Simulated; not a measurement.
Input (PBE/def2-TZVPD):

Input:
```yaml
crystal:
  periodic: [false, false, false]
  atoms:
    - {symbol: O, position_ang: [1.15068096, 0.42824865, 0.09179791]}
    - {symbol: C, position_ang: [-0.10338610, 0.45021270, -0.03519247]}
    - {symbol: H, position_ang: [-0.49921735, 1.46156535, -0.13065563]}
    - {symbol: C, position_ang: [-0.97888339, -0.70394869, -0.05936598]}
    - {symbol: H, position_ang: [-0.46740324, -1.65944770, 0.04461686]}
    - {symbol: H, position_ang: [-1.73208376, -0.57280653, 0.73132609]}
    - {symbol: H, position_ang: [-1.55913685, -0.66788082, -0.99301904]}
    - {symbol: H, position_ang: [1.54601043, -0.46500352, 0.18069910]}
basis:
  gaussian:
    orbitals: def2-TZVPD
hamiltonian:
  xc: {name: PBE}
total_charge: 1
output: {forces: true}
```

Output:

```
Functional definition: PBE
integrals: 0.05 GiB planned
787 factors; their error is unknown
mean field: 0.50 GiB planned
mean field evaluation 1: about -4175.2464 eV, gradient 9.2e1 eV
mean field evaluation 2: about -4151.2128 eV, gradient 1.4e2 eV
mean field evaluation 4: about -4190.7038 eV, gradient 9.5e0 eV
mean field evaluation 8: about -4190.8985 eV, gradient 2.3e-1 eV
mean field evaluation 16: about -4190.8636 eV, gradient 1.4e-4 eV
mean field -4190.86359320 eV, -154.0113963809 hartree, gradient 4.1e-6 eV, S^2 0.000000; 0 other end points of the search recorded, 0 dependent functions left out
the calculation of the forces begins
reference -4190.86363101 eV, -154.0113977703 hartree; 12, 12 occupied and 147, 147 virtual orbitals, 787 factors
Total energy: -4190.86363101 eV, -154.0113977703 hartree
Atom 0 at     1.150681     0.428249     0.091798 Å, force     0.532284     0.465705     0.027709 eV/Å
Atom 1 at    -0.103386     0.450213    -0.035192 Å, force    -0.527472    -0.326802    -0.034885 eV/Å
Atom 2 at    -0.499217     1.461565    -0.130656 Å, force    -0.106784     0.302899    -0.027411 eV/Å
Atom 3 at    -0.978883    -0.703949    -0.059366 Å, force     0.277351     0.177254     0.018044 eV/Å
Atom 4 at    -0.467403    -1.659448     0.044617 Å, force     0.119458    -0.259669     0.026299 eV/Å
Atom 5 at    -1.732084    -0.572807     0.731326 Å, force    -0.234713     0.036719     0.171802 eV/Å
Atom 6 at    -1.559137    -0.667881    -0.993019 Å, force    -0.195634     0.015236    -0.217829 eV/Å
Atom 7 at     1.546010    -0.465004     0.180699 Å, force     0.135510    -0.411341     0.036271 eV/Å
Dipole moment:    -0.131746    -0.191268    -0.002668 e Å
```

It need not be the lowest isomer of its formula.
